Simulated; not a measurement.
## HP–C–Si⁺, doublet in cc-pVDZ: errors against RCCSDT(Q)

Geometry: that of the HP–C–Si, triplet, kept fixed.

```xyz
4

C     0.0000   -0.0677   -0.0640
P     0.0000    0.0846    1.5936
Si    0.0000   -0.0173   -1.7982
H     0.0000   -1.3112    1.8986
```

Basis cc-pVDZ. Only valence electrons are correlated (noble-gas cores frozen), which leaves 13 electrons in 44 orbitals. R marks a restricted (for open shells ROHF) determinant, U an unrestricted one. Active spaces: frontier = (9e, 9o) about the gap.

Full CI isn't at hand for all of this; RCCSDT(Q) serves as the reference, and is uncertain by about the last step of the cluster series. The frozen core follows each run's orbitals, which can shift R against U totals by a few meV.

Unrestricted rows (U) aren't spin-pure: their determinants' ⟨S²⟩ exceeds S(S+1) by up to 0.33, so they mix in states of higher spin.

The UHF ⟨S²⟩ is 1.082, the T1 diagnostic (RCCSD) is 0.0408 and the largest doubles amplitude (RCCSD) is 0.090. The T1 diagnostic (UCCSD) is 0.0611.

Task: From what is known of these methods and the diagnostics, rank them by the size of their error in total energy against RCCSDT(Q) in cc-pVDZ, smallest first (an estimate: the text doesn't fix the numbers).
A. NEVPT2 (frontier space)
B. RMP2
C. UHF
D. UMP2
E. UCCSD

Result: E (52.5 kJ/mol), A (142.4 kJ/mol), B (164.5 kJ/mol), D (191.2 kJ/mol), C (873.4 kJ/mol).

All errors are against RCCSDT(Q) in cc-pVDZ. Within each family the higher level lies nearer, as is usual though not guaranteed.

Time and hardware: 116 timed runs behind this (inputs of 4 atoms) needed 2.5 s to 6.7 min of wall time each (median 18 s), on one thread of Intel Xeon at 2.5 GHz. Among them: CCSD(T)/cc-pVDZ (14 runs), 11 to 82 s each; CCSDT(Q)/cc-pVDZ (14 runs), 46 s to 6.7 min each. Launch command: `dft run in.yaml --threads 1 --pin off --events-out ev --progress --plain --max-ram 2393MiB`. The times give a sense of scale, and aren't a controlled comparison. The hosts were shared, and the program was a development build.
